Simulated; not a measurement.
Input file:

```yaml
crystal:
  periodic: [false, false, false]
  atoms:
    - {symbol: Al, position_ang: [0.000000, 0.000000, 0.000000]}
    - {symbol: C, position_ang: [0.000000, 0.000000, 1.955903]}
basis:
  gaussian: {orbitals: def2-mTZVP, point_charges: [{charge: 1.00, position_ang: [3.949, 0.541, -0.033]}]}
total_charge: 1
magnetization: {spin_polarized: false, initial_magnetization: 2}
correlation: {active_space: {ras: {orbitals: [8, 2, 31], electrons: 18, max_holes: 2, max_particles: 2}, fixed_orbitals: true}}
```

```sh
$ dft run in.yaml --threads 1 --pin off --events-out ev --progress --plain --max-ram 2393MiB
```

Log:

```
365 factors; integrals over basis functions are off by at most 1.2e-3 eV
mean field evaluation 1: about -7593.7401 eV, gradient 2.6e1 eV
mean field evaluation 2: about -7593.7931 eV, gradient 2.6e1 eV
mean field evaluation 4: about -7596.0633 eV, gradient 1.2e1 eV
mean field evaluation 8: about -7597.5144 eV, gradient 6.9e-1 eV
mean field evaluation 16: about -7597.5634 eV, gradient 3.8e-1 eV
mean field evaluation 32: about -7597.5191 eV, gradient 3.5e-1 eV
mean field evaluation 64: about -7597.3593 eV, gradient 1.4e-1 eV
mean field evaluation 96: about -7592.9571 eV, gradient 8.9e0 eV
mean field evaluation 128: about -7584.4877 eV, gradient 3.9e1 eV
mean field evaluation 160: about -7597.5659 eV, gradient 2.8e-6 eV
mean field -7597.56594266 eV, -279.2053985777 hartree, gradient 2.6e-6 eV, S^2 2.000000; 10 other end points of the search recorded, 0 dependent functions left out
reference -7597.56594266 eV, -279.2053985777 hartree; 10, 8 occupied and 31, 33 virtual orbitals, 365 factors
state -7603.40770840 eV, -279.4200795089 hartree
Total energy: -7603.40770840 eV, -279.4200795089 hartree
```

Natural occupations: 2.0000 1.9994 1.9986 1.9968 1.9967 1.9967 1.9621 1.8904 0.9912 0.9892 0.0775 0.0227 0.0223 0.0150 0.0050 0.0041 0.0040 0.0036 0.0033 0.0031 0.0024 0.0023 0.0023 0.0022.

Ran on 1 thread of Arm Neoverse V2, shared host: 9.5 s wall, 0.19 GiB peak host memory.
